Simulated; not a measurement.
**SiN+ (triplet): inputs that go wrong at distance Si1–N2 = 2.006 Å**

2 inputs are run for SiN+ (triplet) as typed; the log has to tell whether the result can be used and what must change.

The runs use an electronic-structure code, Gaussian basis; the settings change from run to run.

19 further runs of the same task are left out: 4 for a known fault of the program, 13 that didn't finish, 2 set aside as unsound or not needed. Runs told in other sessions of the task aren't counted.

## (1) The system

The geometry derives from a PBE0/def2-TZVP stationary point (not a proven minimum). One bond is set to the value named and the two fragments are kept rigid.

2 atoms, charge 1, spin multiplicity 3.

Atoms are counted from 1 here; the program's logs count them from 0.

Bond lengths: Si1–N2 2.006 Å.

## (2) Attempt 1

in.yaml

```yaml
crystal:
  periodic: [false, false, false]
  atoms:
    - {symbol: Si, position_ang: [0.000000, 0.000000, 0.000000]}
    - {symbol: N, position_ang: [0.000000, 0.000000, 2.006000]}
basis:
  gaussian: {orbitals: 6-31G}
total_charge: 1
magnetization: {spin_polarized: false, initial_magnetization: 2}
hamiltonian: {xc: pbe0}
correlation: {method: fic_mrcisd_q, electrons: valence, active_space: {window: {electrons: 4, orbitals: 4}}}
accuracy: high
```

The run is started by

```sh
dft run in.yaml --threads 1 --pin off --events-out ev --progress --plain --max-ram 2393MiB
```

Output:

```text
Error: invalid value for `correlation.active_space`: it starts from restricted Hartree–Fock orbitals; set hamiltonian.xc: hf without magnetization.spin_polarized
```

It took 0.03 s on 1 thread of Arm Neoverse V1, shared host.

What is wrong: The run was refused. An active space is asked on a functional's orbitals. Fix: start from Hartree-Fock.

## (3) Attempt 2

in.yaml

```yaml
crystal:
  periodic: [false, false, false]
  atoms:
    - {symbol: Si, position_ang: [0.000000, 0.000000, 0.000000]}
    - {symbol: N, position_ang: [0.000000, 0.000000, 2.006000]}
basis:
  gaussian: {orbitals: def2-SVP}
total_charge: 1
magnetization: {spin_polarized: false, initial_magnetization: 2}
correlation: {method: mrci, electrons: outside_noble_gas}
```

The command is unchanged.

Output:

```text
Error: YAML parse error: error: line 10 column 23: unknown variant `mrci`, expected one of mp2, rpa, ccsd, ccsd_t, bccd, bccd_t, ccsdt, ccsdt_q, ccsdt_q_b, ccsdtq, fci, sc_nevpt2, fic_nevpt4_sd, fic_mrcisd_q, fic_mrcisd_q_relaxed
  --> <input>:10:23
   |
 8 | total_charge: 1
 9 | magnetization: {spin_polarized: false, initial_magnetization: 2}
10 | correlation: {method: mrci, electrons: outside_noble_gas}
   |                       ^ unknown variant `mrci`, expected one of mp2, rpa, ccsd, ccsd_t, bccd, bccd_t, ccsdt, ccsdt_q, ccsdt_q_b, ccsdtq, fci, sc_nevpt2, fic_nevpt4_sd, fic_mrcisd_q, fic_mrcisd_q_relaxed
```

Run time: 0.03 s. Hardware: 1 thread of Arm Neoverse V1, shared host.

What is wrong: The run was refused. The method's name isn't one that the program knows. To mend it, name one from the list in the message.

## (4) Summary

```
attempt                level    ended                                                cause    time
      1  MRCISD+Q(4,4)/6-31G  refused  an active space is asked on a functional's orbitals  0.03 s
      2      'mrci'/def2-SVP  refused   the method's name isn't one that the program knows  0.03 s
```

2 refused.
